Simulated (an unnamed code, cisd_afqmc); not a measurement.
Species: CHO, charge 0, doublet.
wB97X-D3(BJ)/def2-SVP geometry:
```xyz
3

C     -0.3552     0.1695     0.3963
O      0.4635     0.0419    -0.3772
H     -1.5767    -1.3522     0.6392
```
Charge 0, spin multiplicity 2.

Total energies in cc-pVDZ, 11 correlated electrons, 2 frozen orbitals. Open shells are spin-unrestricted; no spin-orbit coupling. Cores are frozen in correlated methods. No relativity. AFQMC/CISD: phaseless, guided by CISD from CCSD amplitudes; bars are statistical, one sigma. Outlying blocks are dropped, and bars are widened where a walk drifts. Over all cases where full CI ran beside it in this data, AFQMC minus full CI had a median of +0.1 mEh and passed +0.4 mEh in a tenth of the cases.

| method | program | energy (Eh) | minus AFQMC/CISD (mEh) |
|---|---|---|---|
| HF | unnamed code | -113.23654 | 311.4 ± 0.2 |
| MP2 | unnamed code | -113.52639 | 21.5 ± 0.2 |
| CCSD | unnamed code | -113.53539 | 12.5 ± 0.2 |
| CCSD(T) | unnamed code | -113.54649 | 1.4 ± 0.2 |
| AFQMC/CISD | cisd_afqmc | -113.5479 ± 0.0002 | 0.0 |

The unnamed code is an electronic-structure program.
